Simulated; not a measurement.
Bond stretch in Si2, singlet (an excited spin state: the ground state is a triplet).

Computed with: UKS-PBE = unnamed code with unrestricted PBE/cc-pVDZ; RKS-PBE = restricted PBE/cc-pVDZ run with an electronic-structure code; UKS-PBE0 = unrestricted PBE0/cc-pVDZ run with an electronic-structure code; RKS-PBE0 = restricted PBE0/cc-pVDZ.

Scanned distances (Å): 2.23, 2.31, 2.40, 2.53, 2.64, 2.81, 3.00, 3.24, 3.56, 3.95.

**Question.** At which of these distances does the unrestricted solution first show broken spin symmetry (<S²> of 0.01 or more)?

**Answer.** UKS-PBE: already at 2.23 Å; UKS-PBE0: already at 2.23 Å. This is only the shortest distance listed, not the onset: on compression <S²> is still 0.54 at 1.75 Å with PBE and 0.12 at 1.59 Å with PBE0. <S²> near 1 marks an open-shell determinant that is an about equal mixture of singlet and triplet, not a pure singlet.

```json
[
 {"R / Å": "2.23", "<S²> UKS-PBE": "1.01", "E(RKS-PBE) − E(UKS-PBE) / mEh": "25.0", "<S²> UKS-PBE0": "1.01", "E(RKS-PBE0) − E(UKS-PBE0) / mEh": "25.6"},
 {"R / Å": "2.31", "<S²> UKS-PBE": "1.01", "E(RKS-PBE) − E(UKS-PBE) / mEh": "23.9", "<S²> UKS-PBE0": "1.01", "E(RKS-PBE0) − E(UKS-PBE0) / mEh": "24.7"},
 {"R / Å": "2.40", "<S²> UKS-PBE": "1.01", "E(RKS-PBE) − E(UKS-PBE) / mEh": "23.1", "<S²> UKS-PBE0": "1.01", "E(RKS-PBE0) − E(UKS-PBE0) / mEh": "23.9"},
 {"R / Å": "2.53", "<S²> UKS-PBE": "1.01", "E(RKS-PBE) − E(UKS-PBE) / mEh": "22.1", "<S²> UKS-PBE0": "1.01", "E(RKS-PBE0) − E(UKS-PBE0) / mEh": "22.8"},
 {"R / Å": "2.64", "<S²> UKS-PBE": "1.01", "E(RKS-PBE) − E(UKS-PBE) / mEh": "21.4", "<S²> UKS-PBE0": "1.01", "E(RKS-PBE0) − E(UKS-PBE0) / mEh": "22.0"},
 {"R / Å": "2.81", "<S²> UKS-PBE": "1.01", "E(RKS-PBE) − E(UKS-PBE) / mEh": "20.6", "<S²> UKS-PBE0": "1.01", "E(RKS-PBE0) − E(UKS-PBE0) / mEh": "21.1"},
 {"R / Å": "3.00", "<S²> UKS-PBE": "1.01", "E(RKS-PBE) − E(UKS-PBE) / mEh": "20.0", "<S²> UKS-PBE0": "1.02", "E(RKS-PBE0) − E(UKS-PBE0) / mEh": "21.9"},
 {"R / Å": "3.24", "<S²> UKS-PBE": "1.01", "E(RKS-PBE) − E(UKS-PBE) / mEh": "19.5", "<S²> UKS-PBE0": "1.19", "E(RKS-PBE0) − E(UKS-PBE0) / mEh": "27.0"},
 {"R / Å": "3.56", "<S²> UKS-PBE": "1.46", "E(RKS-PBE) − E(UKS-PBE) / mEh": "21.1", "<S²> UKS-PBE0": "1.75", "E(RKS-PBE0) − E(UKS-PBE0) / mEh": "39.2"},
 {"R / Å": "3.95", "<S²> UKS-PBE": "1.83", "E(RKS-PBE) − E(UKS-PBE) / mEh": "30.1", "<S²> UKS-PBE0": "1.88", "E(RKS-PBE0) − E(UKS-PBE0) / mEh": "57.0"}
]
```
